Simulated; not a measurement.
Consider the formal exchange of groups at a C–O bond: `COCCOC` + `C=C=C` → `C=C=CC` + `COCCO`.

Gas-phase electronic energies from the program, PBE0-D4/def2-TZVP geometries. CCSD(T)/CBS is the MP2 limit (def2-TZVPP, def2-QZVPP) plus CCSD(T) − MP2 in def2-TZVPP, frozen cores. This one scheme is used for every species. Functionals use def2-TZVPP. B3LYP here is the variant with VWN-RPA as its local correlation; programs differ in this. Each species was taken in one conformer, which may not be the lowest.

`COCCOC`:

Cartesian coordinates in Å:
```
C 0.443 1.685 1.448
O 1.434 0.747 1.106
C 0.965 -0.565 0.942
C 0.380 -0.855 -0.419
O -0.891 -0.269 -0.544
C -1.458 -0.490 -1.804
H -0.279 1.838 0.640
H -0.105 1.370 2.347
H 0.956 2.624 1.661
H 1.831 -1.219 1.081
H 0.224 -0.814 1.716
H 0.306 -1.948 -0.549
H 1.058 -0.472 -1.196
H -1.586 -1.563 -2.005
H -0.842 -0.060 -2.605
H -2.438 -0.010 -1.815
```

`C=C=C`:

```xyz
7

C    -0.167   -1.266    0.240
C     0.000    0.000    0.000
C     0.167    1.266   -0.240
H    -0.045   -2.007   -0.543
H    -0.433   -1.619    1.231
H    -0.661    1.891   -0.558
H     1.139    1.734   -0.130
```

`C=C=CC`:

Cartesian coordinates in Å:
```
C -0.547 1.768 -0.989
C -0.439 0.552 -0.540
C -0.328 -0.664 -0.088
C 0.686 -1.114 0.917
H -1.186 2.495 -0.498
H -0.003 2.094 -1.870
H -1.022 -1.412 -0.468
H 0.195 -1.524 1.805
H 1.327 -0.289 1.228
H 1.317 -1.905 0.503
```

`COCCO`:

Z-matrix (Å, degrees):
```
C
O 1 1.401
H 1 1.099 2 111.4
H 1 1.090 2 107.7 3 -119.5
H 1 1.099 2 111.4 3 121.2
C 2 1.407 1 112.9 3 -59.9
C 6 1.507 2 107.4 1 174.7
H 6 1.101 2 110.7 1 -64.7
H 6 1.100 2 110.1 1 55.0
O 7 1.407 6 111.7 2 -60.9
H 7 1.099 6 109.1 2 62.3
H 7 1.093 6 109.6 2 -179.6
H 10 0.963 7 106.4 6 50.7
```

| level | ΔE (kJ/mol) | difference from CCSD(T)/CBS |
| --- | --- | --- |
| PBE-D4 | -56.7 | 3.1 |
| r2SCAN-D4 | -56.7 | 3.1 |
| PBE0-D4 | -59.2 | 0.6 |
| B3LYP-D4 | -52.3 | 7.5 |
| ωB97X-V | -53.7 | 6.1 |
| ωB97M-V | -55.7 | 4.1 |
| B2PLYP | -56.5 | 3.3 |
| PBE | -58.1 | 1.7 |
| r2SCAN | -57.3 | 2.5 |
| PBE0 | -60.5 | -0.7 |
| B3LYP | -54.4 | 5.4 |
| HF/def2-TZVPP | -52.7 | 7.1 |
| MP2/def2-TZVPP | -62.7 | -2.9 |
| SCS-MP2/def2-TZVPP | -58.6 | 1.2 |
| CCSD/def2-TZVPP | -57.0 | 2.8 |
| CCSD(T)/def2-TZVPP | -57.0 | 2.8 |
| HF/def2-QZVPP | -52.9 | 6.9 |
| MP2/def2-QZVPP | -64.4 | -4.6 |
| SCS-MP2/def2-QZVPP | -60.5 | -0.7 |
| HF/CBS(def2) | -52.9 | 6.9 |
| MP2/CBS(def2) | -65.6 | -5.8 |
| CCSD/CBS(def2) | -59.8 | 0.0 |
| CCSD(T)/CBS | -59.8 | 0 |

Largest T1 diagnostic among the species: 0.012.

In def2-TZVPP, CCSD(T) changes the Hartree–Fock value by −4.2 kJ/mol (the triples alone add +0.0 kJ/mol) and MP2 changes it by −10.0 kJ/mol.

CCSD(T)/CBS has its own doubt, a few kJ/mol and more with outer-core shells, so smaller differences from it don't rank the levels.

Wall-clock times of runs on species here (7 to 16 atoms): PBE0-D4/def2-TZVPP single point (4 runs), 0.7 to 4.1 s each on 2 to 4 threads, plus one NVIDIA H100 GPU for one of the runs; B97M-V/def2-TZVPP single point (3 runs), 2.4 to 4.6 s each on 2 to 4 threads, plus one NVIDIA H100 GPU for one of the runs; r2SCAN-D4/def2-TZVPP single point (4 runs), 1.5 to 6.5 s each on 2 to 4 threads, plus one NVIDIA H100 GPU for one of the runs; MP2/def2-QZVPP single point (3 runs), 7 to 17 s each on 2 to 4 threads, plus one NVIDIA H100 GPU for 2 of the runs; PBE0-D4/def2-TZVP relaxation (4 runs), 4.2 to 16 s each on 2 to 4 threads, plus one NVIDIA H100 GPU for 2 of the runs; CCSD(T)/def2-QZVPP single point, 1.9 min on 4 threads. They ran on various AMD EPYC, Arm Neoverse and Intel Xeon processors. The hosts and some GPUs were shared, and the program was a development build.
